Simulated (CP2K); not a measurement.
# CH2N2 (cyanamide): HF/STO-3G

What is the energy change on altering one bond length of CH2N2 (cyanamide) at HF/STO-3G? 

Program for the calculation: CP2K 2026.2.

4 further runs of the same task are left out: 3 that didn't finish, 1 set aside as unsound or not needed.

## 1. The structure to begin with

The species is CH2N2 (5 atoms), meant as a singlet with charge 0. As SMILES, `N#CN`. The coordinates come from a PBE0-D4/def2-TZVP relaxation.

Bond lengths: N1–C2 1.154 Å, C2–N3 1.335 Å, N3–H4 1.009 Å, N3–H5 1.009 Å. Angles: N1–C2–N3 177.4°, C2–N3–H4 115.2°, C2–N3–H5 115.2°, H4–N3–H5 113.6°.

## 2. A single-point energy at HF/STO-3G

Input file run.inp:

```
&GLOBAL
  PROJECT_NAME run
  RUN_TYPE ENERGY
  PRINT_LEVEL MEDIUM
&END GLOBAL

&FORCE_EVAL
  METHOD Quickstep
  &DFT
    BASIS_SET_FILE_NAME ./sto_3g.basis
    POTENTIAL_FILE_NAME POTENTIAL
    &QS
      METHOD GAPW
      EPS_DEFAULT 1.0E-10
    &END QS
    &MGRID
      CUTOFF 280
      REL_CUTOFF 50
      NGRIDS 4
    &END MGRID
    &POISSON
      PERIODIC NONE
      POISSON_SOLVER MULTIPOLE
    &END POISSON
    &SCF
      SCF_GUESS ATOMIC
      EPS_SCF 1.0E-07
      MAX_SCF 100
      ADDED_MOS 3
      &DIAGONALIZATION
        ALGORITHM STANDARD
      &END DIAGONALIZATION
      &MIXING
        METHOD DIRECT_P_MIXING
        ALPHA 0.4
      &END MIXING
    &END SCF
    &XC
      &XC_FUNCTIONAL NONE
      &END XC_FUNCTIONAL
      &HF
        FRACTION 1
        &SCREENING
          EPS_SCHWARZ 1.0E-10
        &END SCREENING
        &MEMORY
          MAX_MEMORY 1050
        &END MEMORY
      &END HF
    &END XC
    &PRINT
      &MOMENTS
        PERIODIC F
        REFERENCE COM
        MAX_MOMENT 1
      &END MOMENTS
      &MO ON
        ENERGIES T
        OCCUPATION_NUMBERS T
        NDIGITS 6
        &EACH
          QS_SCF 0
        &END EACH
        ADD_LAST NUMERIC
      &END MO
      &LOWDIN ON
      &END LOWDIN
      &HIRSHFELD OFF
      &END HIRSHFELD
    &END PRINT
  &END DFT
  &SUBSYS
    &CELL
      ABC 8.3 9.5 9.3
      PERIODIC NONE
    &END CELL
    &COORD
      N      4.823905     3.477065     5.811075
      C      4.592835     4.223805     4.961915
      N      4.368135     5.061425     3.946895
      H      3.476095     4.952695     3.488925
      H      4.619515     6.022935     4.118995
    &END COORD
    &KIND N
      BASIS_SET STO-3G
      POTENTIAL ALL
      LEBEDEV_GRID 194
      RADIAL_GRID 100
    &END KIND
    &KIND C
      BASIS_SET STO-3G
      POTENTIAL ALL
      LEBEDEV_GRID 194
      RADIAL_GRID 100
    &END KIND
    &KIND H
      BASIS_SET STO-3G
      POTENTIAL ALL
      LEBEDEV_GRID 194
      RADIAL_GRID 100
    &END KIND
  &END SUBSYS
&END FORCE_EVAL
```

Launch:

```sh
$ OMP_NUM_THREADS=1 cp2k.psmp run.inp > run.out
```

Output, cut to the lines that bear on the results:

```text
CP2K| version string:                                       CP2K version 2026.2
[...]
 GLOBAL| Method name                                                        CP2K
[...]
 GLOBAL| Run type                                                         ENERGY
[...]
 DFT| Spin restricted Kohn-Sham (RKS) calculation                            RKS
 DFT| Multiplicity                                                             1
[...]
 DFT| Charge                                                                   0
[...]
 QS| Method:                                                                GAPW
[...]
 QS| Density cutoff [a.u.]:                                                140.0
[...]
 QS| Relative density cutoff [a.u.]:                                        25.0
[...]
                             - Atoms:                                          5
[...]
                             - Spherical basis functions:                     17
[...]
 Number of electrons:                                                         22
[...]
     1 P_Mix/Diag. 0.40E+00    0.4     1.28932060      -146.1913179616 -1.46E+02
[...]
    21 DIIS/Diag.  0.20E-06    0.2     0.00000010      -145.9952088825 -8.53E-14
  *** SCF run converged in    21 steps ***
[...]
  Overlap energy of the core charge distribution:               0.00002942131282
  Self energy of the core charge distribution:               -127.53284802315918
  Core Hamiltonian energy:                                    -19.65334653786223
  Hartree energy:                                              47.50034969603812
  Exchange-correlation energy:                                  0.00000000000000
  Hartree-Fock Exchange energy:                               -19.16724004475531
[...]
                     Mulliken Population Analysis
 #  Atom  Element  Kind  Atomic population                           Net charge
       1     N        1          7.215639                             -0.215639
       2     C        2          5.822585                              0.177415
       3     N        1          7.411064                             -0.411064
       4     H        3          0.775385                              0.224615
       5     H        3          0.775326                              0.224674
 # Total charge                             22.000000                  0.000000
[...]
  Dipole moment [Debye]
    X= -0.1527571E+01 Y=  0.2714118E+01 Z= -0.1837380E+01  Total=      3.6160579
 ENERGY| Total FORCE_EVAL ( QS ) energy [hartree]           -145.995208882467580
[...]
```

Run time: 4.8 s. Hardware: 1 thread of Arm Neoverse V1, shared host; peak memory 0.42 GiB.

## 3. The distorted shape at the same level

Input file qs.inp:

```
&FORCE_EVAL
  METHOD Quickstep
  &DFT
    BASIS_SET_FILE_NAME ./sto_3g.basis
    POTENTIAL_FILE_NAME POTENTIAL
    &QS
      METHOD GAPW
      EPS_DEFAULT 1.0E-10
    &END
    &MGRID
      CUTOFF 280
      REL_CUTOFF 50
      NGRIDS 4
    &END
    &POISSON
      PERIODIC NONE
      POISSON_SOLVER MULTIPOLE
    &END
    &SCF
      SCF_GUESS ATOMIC
      EPS_SCF 1.0E-07
      MAX_SCF 80
      ADDED_MOS 5
      &DIAGONALIZATION
        ALGORITHM STANDARD
      &END
      &MIXING
        METHOD DIRECT_P_MIXING
        ALPHA 0.4
      &END
    &END
    &XC
      &XC_FUNCTIONAL NONE
      &END
      &HF
        FRACTION 1
        &SCREENING
          EPS_SCHWARZ 1.0E-10
        &END
        &MEMORY
          MAX_MEMORY 1050
        &END
      &END
    &END
    &PRINT
      &MOMENTS
        PERIODIC F
        REFERENCE COM
        MAX_MOMENT 1
      &END
      &MO ON
        ENERGIES T
        OCCUPATION_NUMBERS T
        NDIGITS 6
        &EACH
          QS_SCF 0
        &END
        ADD_LAST NUMERIC
      &END
      &LOWDIN ON
      &END
      &HIRSHFELD OFF
      &END
    &END
  &END
  &SUBSYS
    &CELL
      ABC 8.4 9.8 9.6
      PERIODIC NONE
    &END
    &COORD
      N      0.515226    -1.521827     1.650041
      C      0.284156    -0.775087     0.800881
      N     -0.007960     0.313840    -0.518670
      H     -0.900000     0.205110    -0.976640
      H      0.243420     1.275350    -0.346570
    &END
    &TOPOLOGY
      &CENTER_COORDINATES
      &END
    &END
    &KIND N
      BASIS_SET STO-3G
      POTENTIAL ALL
      LEBEDEV_GRID 194
      RADIAL_GRID 100
    &END
    &KIND C
      BASIS_SET STO-3G
      POTENTIAL ALL
      LEBEDEV_GRID 194
      RADIAL_GRID 100
    &END
    &KIND H
      BASIS_SET STO-3G
      POTENTIAL ALL
      LEBEDEV_GRID 194
      RADIAL_GRID 100
    &END
  &END
&END
&GLOBAL
  PROJECT qs
  RUN_TYPE ENERGY
  PRINT_LEVEL MEDIUM
&END
```

Launch:

```sh
$ OMP_NUM_THREADS=1 cp2k.psmp -i qs.inp -o qs.out
```

Output, cut to the lines that bear on the results:

```text
CP2K| version string:                                       CP2K version 2026.2
[...]
 GLOBAL| Method name                                                        CP2K
[...]
 GLOBAL| Run type                                                         ENERGY
[...]
 DFT| Spin restricted Kohn-Sham (RKS) calculation                            RKS
 DFT| Multiplicity                                                             1
[...]
 DFT| Charge                                                                   0
[...]
 QS| Method:                                                                GAPW
[...]
 QS| Density cutoff [a.u.]:                                                140.0
[...]
 QS| Relative density cutoff [a.u.]:                                        25.0
[...]
                             - Atoms:                                          5
[...]
                             - Spherical basis functions:                     17
[...]
 Number of electrons:                                                         22
[...]
     1 P_Mix/Diag. 0.40E+00    0.4     1.02792877      -145.6439628330 -1.46E+02
[...]
    22 DIIS/Diag.  0.79E-07    0.2     0.00000005      -145.9234967191 -1.42E-13
  *** SCF run converged in    22 steps ***
[...]
  Overlap energy of the core charge distribution:               0.00002899220114
  Self energy of the core charge distribution:               -127.53284802315918
  Core Hamiltonian energy:                                    -19.96187559013272
  Hartree energy:                                              47.78242160095881
  Exchange-correlation energy:                                  0.00000000000000
  Hartree-Fock Exchange energy:                               -19.02875242010163
[...]
                     Mulliken Population Analysis
 #  Atom  Element  Kind  Atomic population                           Net charge
       1     N        1          7.202556                             -0.202556
       2     C        2          5.887141                              0.112859
       3     N        1          7.334908                             -0.334908
       4     H        3          0.787710                              0.212290
       5     H        3          0.787685                              0.212315
 # Total charge                             22.000000                 -0.000000
[...]
 ENERGY| Total FORCE_EVAL ( QS ) energy [hartree]           -145.923496719107732
[...]
```

Wall time 5.1 s (1 thread of Arm Neoverse V1, shared host); peak memory 0.44 GiB.

## 4. Results

Level: HF/STO-3G.

| quantity | value |
| --- | --- |
| first shape: total energy | -145.99521 Eh |
| first shape: dipole moment | 3.62 D |
| first shape: HOMO energy | -9.15 eV |
| first shape: LUMO energy | 9.79 eV |
| first shape: HOMO–LUMO gap | 18.94 eV |
| distorted shape: total energy | -145.92350 Eh |
| distorted shape: dipole moment | 3.62 D |
| distorted shape: HOMO energy | -10.03 eV |
| distorted shape: LUMO energy | 7.62 eV |
| distorted shape: HOMO–LUMO gap | 17.65 eV |
| energy change with the C2–N3 bond stretched from 1.335 to 1.736 Å | 1.951 eV |

In words: With the C2–N3 bond stretched from 1.335 to 1.736 Å the energy rises by 1.95 eV (45 kcal/mol). The first shape isn't relaxed at this level, so the change isn't measured from a minimum. The minimal basis adds a large error of its own.
